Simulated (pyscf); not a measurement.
Single points on ωB97X-D3(BJ)/def2-SVP structures (PySCF, gas phase).

Question: H₂O (SMILES O) + O=Hf(OH)–Cl (SMILES [O]=[Hf]([OH])[Cl]) → HO–Hf(OH)(OH)–Cl (SMILES [OH][Hf]([OH])([OH])[Cl])
Surface: singlet. Broken: H–O. Formed: Hf–O, H–O. Give ΔE‡ and ΔE from ωB97M-D3(BJ)/def2-TZVP, relative to the separated reactants.

Answer: ΔE‡ = -29.9 kcal/mol, ΔE = -81.0 kcal/mol. Zero-point energy shifts the barrier by -0.5 kcal/mol. It is an addition across a multiple bond or ene-type step, with an imaginary mode of 1149i cm⁻¹. On the reactant side the descent ends in an adduct with a Hf–O contact, 37.8 kcal/mol under the separated species and 5.7 kcal/mol under the saddle at ωB97X-D3(BJ)/def2-TZVP. At ωB97M-D3(BJ) the saddle lies under the separated reactants, which points to a path from their complex (located at ωB97X-D3(BJ) alone). What is counted as formed (Hf–O) is already present as a longer contact in the reactant adduct; forming that adduct is a step of its own. At the saddle there is also a short H–Hf contact that neither side keeps. At ωB97X-D3(BJ)/def2-TZVP the barrier from the zero used here is -32.1 kcal/mol. This is the saddle that the search found; another between the same sides may lie lower. Elements past Kr carry the def2 core potentials, without spin-orbit coupling.
